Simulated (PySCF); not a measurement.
# QCISD(T)/STO-3G run of BHCl2 (SMILES [H]B(Cl)Cl)

What is the energy change on altering one bond length of BHCl2 at QCISD(T)/STO-3G? 

The results are computed with PySCF 2.14.0.

23 further runs of the same task are left out: 10 that didn't finish, 13 set aside as unsound or not needed.

### Step 1. The structure to begin with

BHCl2 has 4 atoms, charge 0, and is taken as a singlet. As SMILES, `[H]B(Cl)Cl`. The coordinates come from a GFN2-xTB relaxation.

Bond lengths: B1–Cl2 1.701 Å, B1–Cl3 1.702 Å, B1–H4 1.173 Å. Angles: Cl2–B1–Cl3 120.2°, Cl2–B1–H4 119.9°, Cl3–B1–H4 119.9°.

### Step 2. A single-point energy at QCISD(T)/STO-3G

Contents of calc.py:

```python
from pyscf import gto, scf, cc

mol = gto.Mole()
mol.atom = [
    ('B', (-0.067270, -0.112350, 0.001160)),
    ('Cl', (1.633390, -0.145760, 0.012580)),
    ('Cl', (-0.893540, 1.375320, -0.017490)),
    ('H', (-0.672580, -1.117210, 0.003750)),
]
mol.spin = 0
mol.verbose = 3
mol.basis = 'sto-3g'
mol.max_memory = 1860
mol.build()

mf = scf.RHF(mol)
mf.conv_tol = 1e-10
mf.kernel()
if not mf.converged:
    mf = mf.newton().run(mf.mo_coeff, mf.mo_occ)

mycc = cc.QCISD(mf, frozen=11)
mycc.kernel()
e_t = mycc.qcisd_t()
e_tot = mycc.e_tot + e_t
print(f'total energy: {e_tot:.8f} hartree')
```

Started as:

```sh
$ OMP_NUM_THREADS=1 python calc.py
```

Log:

```text
converged SCF energy = -934.177968673401
E(QCISD) = -934.2442453987597  E_corr = -0.06627672535845391
QCISD(T) correction = -0.00183052954464707
total energy: -934.24607593 hartree
```

Run time: 0.81 s. Hardware: 1 thread of Arm Neoverse V1, shared host; peak memory 0.1 GiB.

### Step 3. The distorted shape, same level

Contents of geometry.xyz:

```xyz
4
BCl2H
B      1.420002    -2.790130     0.034730
Cl     3.120662    -2.823540     0.046150
Cl    -0.893540     1.375320    -0.017490
H      0.814692    -3.794990     0.037320
```

Contents of run.py:

```python
from pyscf import gto, cc

mol = gto.M(
    atom='geometry.xyz',
    charge=0,
    max_memory=1860,
    verbose=3,
    basis='sto-3g',
)

mf = mol.RHF()
mf.conv_tol = 1e-10
mf.kernel()
if not mf.converged:
    mf = mf.newton().run(mf.mo_coeff, mf.mo_occ)

mycc = cc.QCISD(mf, frozen=11)
mycc.kernel()
e_t = mycc.qcisd_t()
e_final = mycc.e_tot + e_t
print('E = %.10f Eh' % e_final)
```

Started as:

```sh
$ OMP_NUM_THREADS=1 python run.py
```

Log:

```text
SCF not converged.
SCF energy = -933.826111759434
converged SCF energy = -933.829964391525
E(QCISD) = -934.0546174944169  E_corr = -0.2246531028919793
QCISD(T) correction = -0.00649808077832956
E = -934.0611155752 Eh
```

It took 1.4 s on 1 thread of Arm Neoverse V1, shared host; peak memory 0.12 GiB.

### Step 4. Outcome

Level: QCISD(T)/STO-3G, 11 core orbitals frozen.

```
                                                          quantity          value
                                         first shape: total energy  -934.24608 Eh
                 first shape: dipole moment (Hartree–Fock density)         1.20 D
                  first shape: HOMO energy (Hartree–Fock orbitals)      -11.34 eV
                  first shape: LUMO energy (Hartree–Fock orbitals)        5.07 eV
                first shape: HOMO–LUMO gap (Hartree–Fock orbitals)       16.41 eV
         first shape: correlation energy (11 core orbitals frozen)      -68.1 mEh
                                       first shape: (T) correction      -1.83 mEh
                                        first shape: T1 diagnostic          0.013
                                     distorted shape: total energy  -934.06112 Eh
             distorted shape: dipole moment (Hartree–Fock density)        10.61 D
              distorted shape: HOMO energy (Hartree–Fock orbitals)       -4.73 eV
              distorted shape: LUMO energy (Hartree–Fock orbitals)       -1.53 eV
            distorted shape: HOMO–LUMO gap (Hartree–Fock orbitals)        3.20 eV
     distorted shape: correlation energy (11 core orbitals frozen)     -231.2 mEh
                                   distorted shape: (T) correction      -6.50 mEh
                                    distorted shape: T1 diagnostic          0.133
energy change with the B1–Cl3 bond stretched from 1.702 to 4.765 Å       5.033 eV
```

With the B1–Cl3 bond stretched from 1.702 to 4.765 Å the energy rises by 5.03 eV (116 kcal/mol). The first shape isn't relaxed at this level, so the change isn't measured from a minimum. The minimal basis adds a large error of its own. Mulliken charges (first shape) of the mean-field density run from -0.17 on Cl3 to +0.36 on B1; they depend strongly on the basis. The triples (first shape) make up 2.7 % of the correlation energy. The T1 diagnostic (distorted shape) of 0.133 is above the customary mark for such species, so a single reference may not serve. Mulliken charges (distorted shape) of the mean-field density run from -0.49 on Cl3 to +0.48 on B1; they depend strongly on the basis. The triples (distorted shape) make up 2.8 % of the correlation energy.
